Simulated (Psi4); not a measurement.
CH4O, charge -1, doublet, at the geometry of the source list (a state made from the parent by changing its charge; the spin is typed, not shown lowest) (a gas-phase anion, which may not be bound at this level).

The Psi4 input:
```
memory 2 GB

molecule {
-1 2
C    -0.36290000    0.00740000    0.01720000
O     0.90680000   -0.43770000   -0.39480000
H    -0.49680000   -0.09510000    1.09940000
H    -1.08980000   -0.62370000   -0.49020000
H    -0.53830000    1.05070000   -0.26620000
H     1.58100000    0.09850000    0.03460000
}

set {
  basis def2-svp
  reference uhf
  freeze_core true
}

energy('mp2')
print_variables()
```

**Question.** What does this run give for the MP2 correlation energy, total energy, nuclear repulsion energy, number of basis functions, SCF-reference <S^2>?

**Answer.** 
```
Property                          Value
-------------------------  ------------
MP2 correlation energy       -0.3533 Eh
total energy               -115.1365 Eh
nuclear repulsion energy     40.5111 Eh
number of basis functions            48
SCF-reference <S^2>               0.752
```

A gas-phase anion may not be bound at this level; its values then depend on the basis.

These values belong to the state on which the SCF converged, which isn't shown to be the lowest.
